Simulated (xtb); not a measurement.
# GFN2-xTB run of BHCl2 (SMILES [H]B(Cl)Cl)

What is the vertical singlet–triplet gap of BHCl2 at GFN2-xTB? 

The calculation is run with xtb 6.7.1.

4 further runs of the same task are left out: 4 set aside as unsound or not needed.

## Step 1: The molecule

BHCl2 has 4 atoms, charge 0, and is taken as a singlet. As SMILES, `[H]B(Cl)Cl`. The shape is that of a GFN2-xTB optimisation.

Bond lengths: B1–Cl2 1.701 Å, B1–Cl3 1.702 Å, B1–H4 1.173 Å. Angles: Cl2–B1–Cl3 120.2°, Cl2–B1–H4 119.9°, Cl3–B1–H4 119.9°.

## Step 2: Energy and forces at GFN2-xTB

coord reads:

```
$coord
     -0.127121876404     -0.212310730102      0.002192082305  b
      3.086659754702     -0.275446479925      0.023772754648  cl
     -1.688545881398      2.598978133720     -0.033051309920  cl
     -1.270991996901     -2.111220923693      0.007086472967  h
$end
```

The run is started by

```
$ xtb --json --gfn2 --grad --chrg 0 -u 0 -- coord | tee xtb.out
```

Output:

```text
* xtb version 6.7.1
[...]
          :  # basis functions                  25          :
[...]
          :  # electrons                        18          :
[...]
          :  Hamiltonian                  GFN2-xTB          :
[...]
          :  net charge                          0          :
          :  unpaired electrons                  0          :
[...]
   *** convergence criteria satisfied after 15 iterations ***
[...]
         ::                     SUMMARY                     ::
         :::::::::::::::::::::::::::::::::::::::::::::::::::::
         :: total energy             -10.903248601543 Eh    ::
         :: gradient norm              0.000290717044 Eh/a0 ::
         :: HOMO-LUMO gap              4.257902641792 eV    ::
         ::.................................................::
         :: SCC energy               -10.930606370587 Eh    ::
         :: -> isotropic ES            0.034567330248 Eh    ::
         :: -> anisotropic ES          0.000559821729 Eh    ::
         :: -> anisotropic XC         -0.001726874950 Eh    ::
         :: -> dispersion             -0.001967693796 Eh    ::
         :: repulsion energy           0.027357769043 Eh    ::
         :: add. restraining           0.000000000000 Eh    ::
         :: total charge              -0.000000000000 e     ::
         :::::::::::::::::::::::::::::::::::::::::::::::::::::
[...]
         9        2.0000           -0.4383289             -11.9275 (HOMO)
        10                         -0.2818538              -7.6696 (LUMO)
[...]
     #   Z          covCN         q      C6AA      α(0)
     1   5          2.585     0.389    16.468     6.908
     2  17          0.928    -0.173   104.562    15.644
     3  17          0.928    -0.173   104.579    15.645
     4   1          0.938    -0.043     3.924     3.097
[...]
     #   Z sym  total        # sym  WBO       # sym  WBO       # sym  WBO
 ---------------------------------------------------------------------------
     1   5      3.348 --     2      1.190     3      1.189     4      0.968
     2  17      1.283 --     1      1.190
     3  17      1.282 --     1      1.189
     4   1      0.998 --     1      0.968
 ---------------------------------------------------------------------------
[...]
molecular dipole:
                 x           y           z       tot (Debye)
 q only:       -0.235      -0.394       0.002
   full:       -0.200      -0.335       0.002       0.992
molecular quadrupole (traceless):
[...]
          | TOTAL ENERGY              -10.903248601543 Eh   |
          | GRADIENT NORM               0.000290717044 Eh/α |
          | HOMO-LUMO GAP               4.257902641792 eV   |
           -------------------------------------------------
[...]
```

Standard error:

```text
normal termination of xtb
```

It took 0.034 s on 1 thread of Arm Neoverse N1, shared host.

## Step 3: The triplet, same level

struc.xyz reads:

```xyz
4

B     -0.067270    -0.112350     0.001160
Cl     1.633390    -0.145760     0.012580
Cl    -0.893540     1.375320    -0.017490
H     -0.672580    -1.117210     0.003750
```

The run is started by

```
$ xtb --uhf 2 --gfn 2 --grad --parallel 1 -- struc.xyz > out.txt 2> xtb.err
```

Output:

```text
* xtb version 6.7.1
[...]
          :  # basis functions                  25          :
[...]
          :  # electrons                        18          :
[...]
          :  Hamiltonian                  GFN2-xTB          :
[...]
          :  net charge                          0          :
          :  unpaired electrons                  2          :
[...]
   *** convergence criteria satisfied after 15 iterations ***
[...]
         ::                     SUMMARY                     ::
         :::::::::::::::::::::::::::::::::::::::::::::::::::::
         :: total energy             -10.724782709958 Eh    ::
         :: gradient norm              0.064443461959 Eh/a0 ::
         :: HOMO-LUMO gap              4.615726510604 eV    ::
         ::.................................................::
         :: SCC energy               -10.752140479002 Eh    ::
         :: -> isotropic ES            0.032720266666 Eh    ::
         :: -> anisotropic ES          0.000425433079 Eh    ::
         :: -> anisotropic XC         -0.001063641745 Eh    ::
         :: -> dispersion             -0.001879593286 Eh    ::
         :: repulsion energy           0.027357769044 Eh    ::
         :: add. restraining           0.000000000000 Eh    ::
         :: total charge               0.000000000001 e     ::
         :::::::::::::::::::::::::::::::::::::::::::::::::::::
[...]
        10        1.0000           -0.2230720              -6.0701 (HOMO)
        11                         -0.0534472              -1.4544 (LUMO)
[...]
     #   Z          covCN         q      C6AA      α(0)
     1   5          2.585     0.165    19.576     7.532
     2  17          0.928    -0.105   102.425    15.483
     3  17          0.928    -0.106   102.435    15.484
     4   1          0.938     0.046     2.365     2.404
[...]
     #   Z sym  total        # sym  WBO       # sym  WBO       # sym  WBO
 ---------------------------------------------------------------------------
     1   5      2.676 --     2      0.964     3      0.963     4      0.748
     2  17      1.310 --     1      0.964     3      0.245     4      0.101
     3  17      1.310 --     1      0.963     2      0.245     4      0.101
     4   1      0.949 --     1      0.748     3      0.101     2      0.101
 ---------------------------------------------------------------------------
[...]
molecular dipole:
                 x           y           z       tot (Debye)
 q only:       -0.226      -0.378       0.002
   full:       -0.186      -0.309       0.000       0.918
molecular quadrupole (traceless):
[...]
          | TOTAL ENERGY              -10.724782709958 Eh   |
          | GRADIENT NORM               0.064443461959 Eh/α |
          | HOMO-LUMO GAP               4.615726510604 eV   |
           -------------------------------------------------
[...]
```

Standard error:

```text
normal termination of xtb
```

Wall time 0.034 s (1 thread of Arm Neoverse N1, shared host).

## Step 4: What came out

Level: GFN2-xTB.

```
                                        quantity         value
                           singlet: total energy  -10.90325 Eh
                          singlet: dipole moment        0.99 D
                            singlet: HOMO energy     -11.93 eV
                            singlet: LUMO energy      -7.67 eV
                          singlet: HOMO–LUMO gap       4.26 eV
                      singlet: dispersion energy  -5.17 kJ/mol
               singlet: largest force on an atom    0.012 eV/Å
         singlet: mean polarisability (D4 model)    41.3 bohr³
                           triplet: total energy  -10.72478 Eh
                          triplet: dipole moment        0.92 D
            triplet: HOMO energy (partly filled)      -6.07 eV
                            triplet: LUMO energy      -1.45 eV
                      triplet: dispersion energy  -4.93 kJ/mol
               triplet: largest force on an atom    2.175 eV/Å
         triplet: mean polarisability (D4 model)    40.9 bohr³
vertical energy of the triplet above the singlet      4.856 eV
```

**Reading.** The method runs without spin polarisation, so open shells lack the exchange term that lowers high spin: such gaps come out too high and can have the wrong sign. At this shape the triplet lies 4.86 eV (469 kJ/mol) above the singlet. Mulliken charges (triplet) run from -0.11 on Cl3 to +0.16 on B1.
